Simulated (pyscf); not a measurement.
**Routes from H₂B–OH + CH₄**

Candidate steps break at most two bonds and form at most two; the saddle of row 3, which breaks three and forms three, turned up in a search for another step, from H₃C–BH₂ + H₂O. Each was searched with GFN2-xTB (tblite) first. Single points on ωB97X-D3(BJ)/def2-SVP structures (PySCF, gas phase). Energies: ωB97M-D3(BJ)/def2-TZVP, kcal/mol, from the separated reactants, singlet surface; ΔG‡ with ideal gas, 1 atm, RRHO with modes under 100 cm⁻¹ raised to 100, one conformer, R ln 2 for chiral ones without a mode under 150 cm⁻¹.

```
products                                                                type    ΔE‡     ΔE  ΔG‡ 298 K  ΔG‡ 900 K  ν‡ (cm⁻¹)
--------------  ------------------------------------------------------------  -----  -----  ---------  ---------  ---------
H₃C–BH–OH + H₂       four-centre exchange (B–H, C–H broken, B–C, H–H formed)   45.0   +4.2       53.2       71.4      1286i
H₂B–CH₃ + H₂O                                           four-centre exchange   50.9  +36.0       59.1       78.1      1433i
H₃C–BH–OH + H₂  multi-bond step (C–H, C–H, B–H broken, B–C, C–H, H–H formed)   83.0   +4.2       88.3      106.1      1143i
BH₃ + H₃C–OH                                            four-centre exchange  102.6  +61.6      111.2      130.2      1099i
H₂B–O–CH₃ + H₂                                          four-centre exchange  117.4  +27.7      120.8      136.4      1682i
```

Row 2: On the product side the descent ends in an adduct with a B–O contact, 11.2 kcal/mol under the separated species and 26.9 kcal/mol under the saddle at ωB97X-D3(BJ)/def2-TZVP. Row 4: On the product side the descent ends in an adduct with a B–O contact, 20.6 kcal/mol under the separated species and 64.3 kcal/mol under the saddle at ωB97X-D3(BJ)/def2-TZVP. 

Plain bond fissions and candidates not yet searched are not listed, and one of them may be faster. Each barrier is that of the saddle found; lower ones may exist.
